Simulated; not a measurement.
C₄H₅F, SMILES `C=C=CCF`, relaxed with RKS PBE0-D4/def2-TZVP from a PBE-D4/def2-SVP geometry. The force threshold is 0.005 eV/Å; the program also tests the step.

Total charge 0; spin multiplicity 1.

Start:

```xyz
10

C     0.981   -1.882    0.166
C     0.623   -0.618    0.239
C     0.258    0.649    0.291
C    -0.979    1.193   -0.370
F    -1.802    1.809    0.567
H     0.658   -2.613    0.927
H     1.621   -2.254   -0.653
H     0.883    1.377    0.842
H    -0.700    1.958   -1.131
H    -1.543    0.381   -0.878
```

Q: By how much does the energy fall, and how many steps does the optimiser take? (An estimate is asked.)

A: The calculation gave: 1.37 kcal/mol, in 12 steps, 4 of them rejected.

Q: Which bonds change most? (Best estimate.)

A: The calculation gave: C4–H9 from 1.115 to 1.095 Å; C4–H10 from 1.112 to 1.092 Å; C3–H8 from 1.106 to 1.087 Å; C1–H7 from 1.104 to 1.085 Å.

Q: Give the relaxed structure. (Estimate.)

A: Computed: 
```xyz
10

C     0.962   -1.858    0.168
C     0.620   -0.607    0.234
C     0.271    0.646    0.284
C    -0.958    1.174   -0.376
F    -1.799    1.747    0.566
H     0.638   -2.567    0.922
H     1.584   -2.229   -0.639
H     0.894    1.360    0.819
H    -0.707    1.958   -1.098
H    -1.504    0.375   -0.882
```

Wall times of runs on this molecule (10 atoms): PBE0-D4/def2-SVP single point, 0.75 s; PBE0-D4/def2-TZVP relaxation, 32 s; PBE0-D4/def2-TZVP vibrational analysis, 1.7 min. They ran on 4 threads (processor not recorded). The program was a development build.
